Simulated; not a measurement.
Wurtzite ZnSe (metastable phase) was calculated with LDA (PAW).

Numerical settings: plane-wave cutoff 520 eV, 12×12×6 k mesh (along the axes of the cell as run), Fermi–Dirac smearing 0.01 eV, scalar-relativistic PAW data made under PBE.

The cell is scaled about its equilibrium volume:

Shape and atoms are relaxed at each volume.

| V (Å³/atom) | P (GPa) | direct gap at Γ (eV) | c (Å) | a (Å) |
|---|---|---|---|---|
| 20.717 | 3.19 | 1.465 | 6.380 | 3.873 |
| 21.148 | 1.51 | 1.379 | 6.420 | 3.901 |
| 21.580 | 0.00 | 1.293 | 6.460 | 3.928 |
| 22.012 | -1.35 | 1.211 | 6.500 | 3.955 |
| 22.443 | -2.55 | 1.132 | 6.540 | 3.981 |

A straight line through the gaps at Γ against ln V gives a volume deformation potential dE_g(Γ)/d ln V of -4.2 eV: the gap at Γ widens under compression.

Note: the bulk modulus comes from volumes at which shape and atoms were relaxed.

Spin–orbit coupling is not included.
